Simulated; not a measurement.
# CH4SSi: composite energy at a relaxed geometry from a Python script

Wanted for CH4SSi: a composite energy at a relaxed geometry.

All numbers are computed with the Python package of the program. The levels of theory stand in the script.

## Step 1: Starting point

Bond lengths: C1–S2 1.751 Å, S2–Si3 2.129 Å, C1–H4 1.090 Å, C1–H5 1.102 Å, C1–H6 1.085 Å, Si3–H7 1.523 Å. Angles: C1–S2–Si3 102.1°, S2–C1–H4 109.7°, S2–C1–H5 114.6°, S2–C1–H6 115.2°, H4–C1–H5 102.5°, H4–C1–H6 106.4°, H5–C1–H6 107.3°, S2–Si3–H7 108.9°.

No structure file is read: the coordinates are typed or built in the script.

## Step 2: The code

File run_composite.py:

```python
"""Relax CH4SSi cheaply, then refine its energy."""

import itertools

import dft as az
from ase.data import atomic_numbers, covalent_radii
import numpy as np

BASIS = "def2-SVP"
FUNCTIONAL = "pbe0"


def main() -> None:
    geometry_ang = [
        ("C", (-0.8138, 0.6434, -0.3067)),
        ("S", (-0.1313, -0.3543, 0.9605)),
        ("Si", (1.6287, -1.1128, 0.0323)),
        ("H", (-1.7157, 1.136, 0.0578)),
        ("H", (-0.1826, 1.4947, -0.6102)),
        ("H", (-1.0985, 0.1139, -1.2098)),
        ("H", (2.3744, -1.9888, 1.0304)),
    ]
    mol = az.Crystal.molecule()
    for symbol, xyz in geometry_ang:
        mol = mol.atom(symbol, xyz)

    job = (
        mol.calculation()
        .basis(gaussian=BASIS)
        .functional(FUNCTIONAL)
    )
    symbols = [site.symbol for site in mol.cartesian_sites]
    start = np.array([site.position_ang for site in mol.cartesian_sites], dtype=float)
    rep = job.relax(force_tolerance=0.01, max_steps=100).run(threads=1, backend="cpu").report
    end = np.array(rep["positions_ang"])
    # pairs closer than 1.2 times the sum of covalent radii, before or after
    radius = [covalent_radii[atomic_numbers[s]] for s in symbols]
    span = lambda where, i, j: np.linalg.norm(where[i] - where[j])
    bonded = [(i, j) for i, j in itertools.combinations(range(len(symbols)), 2) if min(span(start, i, j), span(end, i, j)) < 1.2 * (radius[i] + radius[j])]
    print("pair        before    after (A)")
    for i, j in bonded:
        print(f"{symbols[i]}{i}-{symbols[j]}{j}".ljust(10), f"{span(start, i, j):8.4f} {span(end, i, j):8.4f}")

    minimum = az.Crystal.molecule()
    for symbol, place in zip(symbols, end):
        minimum = minimum.atom(symbol, place.tolist())
    at_minimum = minimum.calculation()
    # MP2 extrapolated to the basis limit, plus the small-basis difference CCSD(T) - MP2
    level = lambda method, basis: at_minimum.basis(gaussian=basis).correlation(method).run(threads=1, backend="cpu").report
    small, large, cluster = level("mp2", "cc-pVDZ"), level("mp2", "cc-pVTZ"), level("ccsd_t", "cc-pVDZ")
    corr = lambda each: (each["free_energy_ev"] - each["reference_energy_ev"]) / 27.211386246
    mp2_limit = (27 * corr(large) - 8 * corr(small)) / 19
    pieces = {"HF / cc-pVTZ": large["reference_energy_ev"] / 27.211386246, "MP2 correlation, DZ-TZ limit": mp2_limit, "CCSD(T) - MP2 / cc-pVDZ": corr(cluster) - corr(small)}
    for name, value in pieces.items():
        print(f"{name:32s} {value:14.6f} Ha")
    print(f"{'sum':32s} {sum(pieces.values()):14.6f} Ha")
    print("T1 diagnostic", round(cluster["correlation"]["coupled_cluster"]["t1_diagnostic"], 4))


if __name__ == "__main__":
    main()
```

## Step 3: The run

Launch:

```sh
$ python run_composite.py
```

Standard output:

```text
pair        before    after (A)
C0-S1        1.7513   1.8240
C0-H3        1.0904   1.0986
C0-H4        1.1024   1.0981
C0-H5        1.0849   1.0981
S1-Si2       2.1294   2.1141
Si2-H6       1.5230   1.5308
HF / cc-pVTZ                        -726.682656 Ha
MP2 correlation, DZ-TZ limit          -0.498450 Ha
CCSD(T) - MP2 / cc-pVDZ               -0.061086 Ha
sum                                 -727.242193 Ha
T1 diagnostic 0.0169
```

It took 24 s on 1 thread of Arm Neoverse V1, shared host; peak memory 0.33 GiB.

## Step 4: Path of the relaxation of run 0

Step by step:

| step | energy from step 1 (eV) | largest force component (eV/Å) |
| --- | --- | --- |
| 1 | 0.0000 | 1.5394 |
| 2 | -0.2642 | 0.9764 |
| 3 | -0.3205 | 0.4487 |
| 4 | -0.3321 | 0.3007 |
| 5 | -0.3393 | 0.0788 |
| 6 | -0.3396 | 0.0084 |

Step 1 is the start.

Before: Bond lengths: C1–S2 1.751 Å, S2–Si3 2.129 Å, C1–H4 1.090 Å, C1–H5 1.102 Å, C1–H6 1.085 Å, Si3–H7 1.523 Å. Angles: C1–S2–Si3 102.1°, S2–C1–H4 109.7°, S2–C1–H5 114.6°, S2–C1–H6 115.2°, H4–C1–H5 102.5°, H4–C1–H6 106.4°, H5–C1–H6 107.3°, S2–Si3–H7 108.9°.

After: Bond lengths: C1–S2 1.824 Å, S2–Si3 2.114 Å, C1–H4 1.099 Å, C1–H5 1.098 Å, C1–H6 1.098 Å, Si3–H7 1.531 Å. Angles: C1–S2–Si3 104.7°, S2–C1–H4 107.3°, S2–C1–H5 110.8°, S2–C1–H6 110.8°, H4–C1–H5 109.0°, H4–C1–H6 109.0°, H5–C1–H6 109.7°, S2–Si3–H7 88.7°.

Run 0 is this relaxation; the runs after it count from 1.

## Step 5: The runs side by side

The 3 runs, in the order started:

```csv
run,basis,method,energy (eV),iterations in all,CPU time (s)
1,cc-pVDZ,mp2,-19782.8002,16,0.83
2,cc-pVTZ,mp2,-19786.5175,19,3.2
3,cc-pVDZ,ccsd_t,-19784.4624,22,2.3
```

## Step 6: Outcome

```
        quantity           value
   T1 diagnostic          0.0169
composite energy  -727.242193 Ha
   runs compared               3
```

In words: All 3 runs converged (16 to 22 cycles). A T1 diagnostic under about 0.02 supports a single-reference treatment, as here. Run 0: After 5 moves the largest shift is 0.301 Å, of atom 7 (H). Caveats:
- The sum leaves out core correlation, relativity, the Hartree-Fock basis error and zero-point energy; a DZ-TZ extrapolation is rough.
- Inner cores stay frozen, so this is valence correlation.
- For Al to Cl the sets with a tight d function, cc-pV(X+d)Z, are usual.
- An extrapolation from small basis sets is rough.
